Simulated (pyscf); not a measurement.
PySCF, gas phase, ωB97X-D3(BJ)/def2-SVP geometries.

**Question.** Estimate by transition-state theory the rate constant of HCl + H₃Si–O–Ti(Cl)(Cl)–Cl → Cl–Ti(Cl)(Cl)–Cl + HO–SiH₃ (singlet surface; Cl–H, O–Ti broken, Cl–Ti, H–O formed) at 298 K, with ωB97M-D3(BJ)/def2-TZVP energies (ideal gas, 1 atm, RRHO with modes under 100 cm⁻¹ raised to 100, one conformer, R ln 2 for chiral ones without a mode under 150 cm⁻¹; no tunnelling).

**Answer.** The electronic barrier is 12.8 kcal/mol and the thermal terms add +10.2, so ΔG‡ = 23.0 kcal/mol. With k_BT/h = 6.21e+12 s⁻¹ and RT = 0.592 kcal/mol, and a volume of 4.06e-20 cm³ per molecule at 1 atm, k = 3.5e-24 cm³ molecule⁻¹ s⁻¹. Wigner's tunnelling factor for 897i cm⁻¹ would be 1.78, likely too low at so high a frequency. A shift of 1 kcal/mol in the barrier changes k by a factor 5.4. On the product side the descent ends in an adduct with a O–Ti contact (not fully relaxed), 11.8 kcal/mol under the separated species and 17.1 kcal/mol under the saddle at ωB97X-D3(BJ)/def2-TZVP. What is counted as broken (O–Ti) persists as a longer contact in the product adduct; parting that adduct is a step of its own. At ωB97X-D3(BJ)/def2-TZVP the barrier from the zero used here is 8.4 kcal/mol. One saddle was located; it need not be the lowest between these sides.
